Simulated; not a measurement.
## Molecular dynamics of C2H4NO, charge -1

Input file:

```yaml
crystal:
  periodic: [false, false, false]
  atoms:
    - { symbol: C, position_ang: [-0.037377, 0.93094, -0.238328] }
    - { symbol: C, position_ang: [0.392442, -0.481177, 0.198523] }
    - { symbol: "N", position_ang: [1.489432, -0.939893, 0.535483] }
    - { symbol: O, position_ang: [-0.895273, -1.277222, 0.134184] }
    - { symbol: H, position_ang: [-0.485576, 0.934683, -1.261098] }
    - { symbol: H, position_ang: [-0.820461, 1.356696, 0.434353] }
    - { symbol: H, position_ang: [0.846653, 1.598483, -0.229529] }
    - { symbol: H, position_ang: [-0.489841, -2.12251, 0.426411] }
total_charge: -1
basis:
  gaussian: { orbitals: def2-SVP }
hamiltonian:
  xc: pbe
  dispersion: d4
md:
  timestep: 0.5
  n_steps: 150
  ensemble: nvt_nose_hoover
  temperature: 200.0
  initial_velocities: maxwell_boltzmann
  seed: 177166
  nose_hoover: { tau: 300.0, chain_length: 1 }
scf:
  lower_state_search: "off"
```

Command:

```bash
$ dft run input.yaml --threads 1 --pin off --max-ram 2048MiB --backend cpu --events-out ev --progress --plain --runs-dir out
```

It starts from a relaxed structure.

Output, in part (one step line in 3, the closing report, with atoms numbered from 0):

```
md step     0: t =     0.00 fs  T =   200.0 K  F+E_penalty+E_count = -5664.23011010 eV  E_kin = 0.155112 eV  conserved = -5664.07499810 eV  (18 SCF iters)
md step     3: t =     1.50 fs  T =   178.5 K  F+E_penalty+E_count = -5664.21324589 eV  E_kin = 0.138427 eV  conserved = -5664.07481928 eV  (22 SCF iters)
md step     6: t =     3.00 fs  T =   140.1 K  F+E_penalty+E_count = -5664.18330290 eV  E_kin = 0.108641 eV  conserved = -5664.07466243 eV  (23 SCF iters)
md step     9: t =     4.50 fs  T =   109.3 K  F+E_penalty+E_count = -5664.15949808 eV  E_kin = 0.084731 eV  conserved = -5664.07476954 eV  (23 SCF iters)
md step    12: t =     6.00 fs  T =    74.4 K  F+E_penalty+E_count = -5664.13244533 eV  E_kin = 0.057728 eV  conserved = -5664.07472335 eV  (24 SCF iters)
md step    15: t =     7.50 fs  T =    43.1 K  F+E_penalty+E_count = -5664.10793762 eV  E_kin = 0.033399 eV  conserved = -5664.07454744 eV  (24 SCF iters)
md step    18: t =     9.00 fs  T =    41.6 K  F+E_penalty+E_count = -5664.10681639 eV  E_kin = 0.032261 eV  conserved = -5664.07456845 eV  (24 SCF iters)
md step    21: t =    10.50 fs  T =    66.7 K  F+E_penalty+E_count = -5664.12646447 eV  E_kin = 0.051721 eV  conserved = -5664.07476218 eV  (23 SCF iters)
md step    24: t =    12.00 fs  T =    88.3 K  F+E_penalty+E_count = -5664.14326792 eV  E_kin = 0.068482 eV  conserved = -5664.07481654 eV  (22 SCF iters)
md step    27: t =    13.50 fs  T =    98.2 K  F+E_penalty+E_count = -5664.15080067 eV  E_kin = 0.076166 eV  conserved = -5664.07468055 eV  (22 SCF iters)
md step    30: t =    15.00 fs  T =   114.4 K  F+E_penalty+E_count = -5664.16341467 eV  E_kin = 0.088737 eV  conserved = -5664.07474319 eV  (22 SCF iters)
md step    33: t =    16.50 fs  T =   127.5 K  F+E_penalty+E_count = -5664.17366160 eV  E_kin = 0.098857 eV  conserved = -5664.07489501 eV  (22 SCF iters)
md step    36: t =    18.00 fs  T =   115.5 K  F+E_penalty+E_count = -5664.16427235 eV  E_kin = 0.089601 eV  conserved = -5664.07478871 eV  (22 SCF iters)
md step    39: t =    19.50 fs  T =    93.9 K  F+E_penalty+E_count = -5664.14734815 eV  E_kin = 0.072860 eV  conserved = -5664.07463003 eV  (22 SCF iters)
md step    42: t =    21.00 fs  T =    87.3 K  F+E_penalty+E_count = -5664.14220761 eV  E_kin = 0.067688 eV  conserved = -5664.07468409 eV  (22 SCF iters)
md step    45: t =    22.50 fs  T =    88.0 K  F+E_penalty+E_count = -5664.14288009 eV  E_kin = 0.068263 eV  conserved = -5664.07480512 eV  (22 SCF iters)
md step    48: t =    24.00 fs  T =    79.9 K  F+E_penalty+E_count = -5664.13641123 eV  E_kin = 0.061941 eV  conserved = -5664.07468398 eV  (22 SCF iters)
md step    51: t =    25.50 fs  T =    81.0 K  F+E_penalty+E_count = -5664.13718601 eV  E_kin = 0.062847 eV  conserved = -5664.07457727 eV  (22 SCF iters)
md step    54: t =    27.00 fs  T =   105.1 K  F+E_penalty+E_count = -5664.15601396 eV  E_kin = 0.081491 eV  conserved = -5664.07479369 eV  (23 SCF iters)
md step    57: t =    28.50 fs  T =   121.1 K  F+E_penalty+E_count = -5664.16845149 eV  E_kin = 0.093903 eV  conserved = -5664.07485998 eV  (23 SCF iters)
md step    60: t =    30.00 fs  T =   117.8 K  F+E_penalty+E_count = -5664.16566597 eV  E_kin = 0.091335 eV  conserved = -5664.07468837 eV  (22 SCF iters)
md step    63: t =    31.50 fs  T =   119.5 K  F+E_penalty+E_count = -5664.16697474 eV  E_kin = 0.092707 eV  conserved = -5664.07467118 eV  (23 SCF iters)
md step    66: t =    33.00 fs  T =   129.0 K  F+E_penalty+E_count = -5664.17440666 eV  E_kin = 0.100023 eV  conserved = -5664.07483754 eV  (23 SCF iters)
md step    69: t =    34.50 fs  T =   120.8 K  F+E_penalty+E_count = -5664.16802888 eV  E_kin = 0.093679 eV  conserved = -5664.07485796 eV  (23 SCF iters)
md step    72: t =    36.00 fs  T =    92.9 K  F+E_penalty+E_count = -5664.14613257 eV  E_kin = 0.072028 eV  conserved = -5664.07465970 eV  (23 SCF iters)
md step    75: t =    37.50 fs  T =    74.3 K  F+E_penalty+E_count = -5664.13168309 eV  E_kin = 0.057620 eV  conserved = -5664.07465540 eV  (23 SCF iters)
md step    78: t =    39.00 fs  T =    66.9 K  F+E_penalty+E_count = -5664.12607889 eV  E_kin = 0.051918 eV  conserved = -5664.07478742 eV  (24 SCF iters)
md step    81: t =    40.50 fs  T =    53.2 K  F+E_penalty+E_count = -5664.11526230 eV  E_kin = 0.041236 eV  conserved = -5664.07468356 eV  (24 SCF iters)
md step    84: t =    42.00 fs  T =    47.4 K  F+E_penalty+E_count = -5664.11062063 eV  E_kin = 0.036746 eV  conserved = -5664.07455807 eV  (23 SCF iters)
md step    87: t =    43.50 fs  T =    68.5 K  F+E_penalty+E_count = -5664.12708560 eV  E_kin = 0.053151 eV  conserved = -5664.07464991 eV  (24 SCF iters)
md step    90: t =    45.00 fs  T =   101.9 K  F+E_penalty+E_count = -5664.15311190 eV  E_kin = 0.079052 eV  conserved = -5664.07482631 eV  (24 SCF iters)
md step    93: t =    46.50 fs  T =   120.5 K  F+E_penalty+E_count = -5664.16742464 eV  E_kin = 0.093468 eV  conserved = -5664.07479133 eV  (23 SCF iters)
md step    96: t =    48.00 fs  T =   129.1 K  F+E_penalty+E_count = -5664.17388534 eV  E_kin = 0.100120 eV  conserved = -5664.07467858 eV  (22 SCF iters)
md step    99: t =    49.50 fs  T =   142.1 K  F+E_penalty+E_count = -5664.18406449 eV  E_kin = 0.110238 eV  conserved = -5664.07482648 eV  (22 SCF iters)
md step   102: t =    51.00 fs  T =   139.8 K  F+E_penalty+E_count = -5664.18220251 eV  E_kin = 0.108424 eV  conserved = -5664.07487225 eV  (22 SCF iters)
md step   105: t =    52.50 fs  T =   115.6 K  F+E_penalty+E_count = -5664.16319385 eV  E_kin = 0.089687 eV  conserved = -5664.07468553 eV  (22 SCF iters)
md step   108: t =    54.00 fs  T =    97.6 K  F+E_penalty+E_count = -5664.14904428 eV  E_kin = 0.075677 eV  conserved = -5664.07461773 eV  (22 SCF iters)
md step   111: t =    55.50 fs  T =    97.2 K  F+E_penalty+E_count = -5664.14879391 eV  E_kin = 0.075373 eV  conserved = -5664.07473826 eV  (22 SCF iters)
md step   114: t =    57.00 fs  T =    97.0 K  F+E_penalty+E_count = -5664.14859796 eV  E_kin = 0.075203 eV  conserved = -5664.07478327 eV  (22 SCF iters)
md step   117: t =    58.50 fs  T =    91.0 K  F+E_penalty+E_count = -5664.14374140 eV  E_kin = 0.070544 eV  conserved = -5664.07465450 eV  (22 SCF iters)
md step   120: t =    60.00 fs  T =    97.1 K  F+E_penalty+E_count = -5664.14846802 eV  E_kin = 0.075310 eV  conserved = -5664.07468646 eV  (22 SCF iters)
md step   123: t =    61.50 fs  T =   109.9 K  F+E_penalty+E_count = -5664.15845194 eV  E_kin = 0.085204 eV  conserved = -5664.07485714 eV  (22 SCF iters)
md step   126: t =    63.00 fs  T =   104.7 K  F+E_penalty+E_count = -5664.15428684 eV  E_kin = 0.081193 eV  conserved = -5664.07478979 eV  (23 SCF iters)
md step   129: t =    64.50 fs  T =    89.7 K  F+E_penalty+E_count = -5664.14243980 eV  E_kin = 0.069552 eV  conserved = -5664.07466356 eV  (23 SCF iters)
md step   132: t =    66.00 fs  T =    84.3 K  F+E_penalty+E_count = -5664.13821657 eV  E_kin = 0.065376 eV  conserved = -5664.07468789 eV  (23 SCF iters)
md step   135: t =    67.50 fs  T =    85.7 K  F+E_penalty+E_count = -5664.13928114 eV  E_kin = 0.066427 eV  conserved = -5664.07477508 eV  (23 SCF iters)
md step   138: t =    69.00 fs  T =    81.0 K  F+E_penalty+E_count = -5664.13556685 eV  E_kin = 0.062816 eV  conserved = -5664.07474545 eV  (23 SCF iters)
md step   141: t =    70.50 fs  T =    75.8 K  F+E_penalty+E_count = -5664.13135145 eV  E_kin = 0.058778 eV  conserved = -5664.07463906 eV  (23 SCF iters)
md step   144: t =    72.00 fs  T =    84.4 K  F+E_penalty+E_count = -5664.13805303 eV  E_kin = 0.065467 eV  conserved = -5664.07472485 eV  (23 SCF iters)
md step   147: t =    73.50 fs  T =    94.6 K  F+E_penalty+E_count = -5664.14593227 eV  E_kin = 0.073351 eV  conserved = -5664.07480608 eV  (23 SCF iters)
md step   150: t =    75.00 fs  T =    93.9 K  F+E_penalty+E_count = -5664.14523761 eV  E_kin = 0.072856 eV  conserved = -5664.07469818 eV  (23 SCF iters)
Total energy: -5664.14526387 eV, -208.1534991515 hartree
Atom 0 at    -0.010459     0.951143    -0.240270 Å, force    -0.685560    -0.681286    -0.352164 eV/Å
Atom 1 at     0.357914    -0.506082     0.209675 Å, force     0.594790     0.737870    -0.435712 eV/Å
Atom 2 at     1.475417    -0.919131     0.527599 Å, force     0.406425    -0.400114     0.314376 eV/Å
Atom 3 at    -0.874733    -1.292462     0.131145 Å, force    -0.841983     0.105749    -0.068575 eV/Å
Atom 4 at    -0.581616     0.974304    -1.223053 Å, force     0.478834     0.012354     0.273573 eV/Å
Atom 5 at    -0.750048     1.383687     0.462808 Å, force    -0.059459     0.301591     0.289949 eV/Å
Atom 6 at     0.906119     1.581202    -0.284293 Å, force    -0.223169    -0.216851    -0.007200 eV/Å
Atom 7 at    -0.564270    -2.162424     0.462718 Å, force     0.330122     0.140687    -0.014247 eV/Å
Dipole moment:    -0.595963     0.278033    -0.166328 e Å
```

The run went to its last step. The conserved energy stayed within 0.059 meV per atom of its start (net change 0.037 meV per atom), so the integration is sound. The mean temperature of the second half is 53 % below the set value. A run of 0.075 ps of so small a system gives no equilibrium averages. Limits of this set-up: an anion without diffuse functions, the dipole of an ion depends on the origin.

The same pairs are bonded in the first frame and the last. Pairs count as bonded within 1.25 times the sum of covalent radii (0.12 Å more for H–H).

Last frame:

```xyz
8
Properties=species:S:1:pos:R:3
C -0.011 0.951 -0.240
C 0.358 -0.506 0.210
N 1.475 -0.919 0.528
O -0.875 -1.292 0.131
H -0.582 0.974 -1.223
H -0.750 1.384 0.463
H 0.906 1.581 -0.284
H -0.564 -2.162 0.463
```

The run took 99 s on 1 thread of Intel(R) Xeon(R) Platinum 8559C (Emerald Rapids) (shared host), peak memory 0.24 GiB.
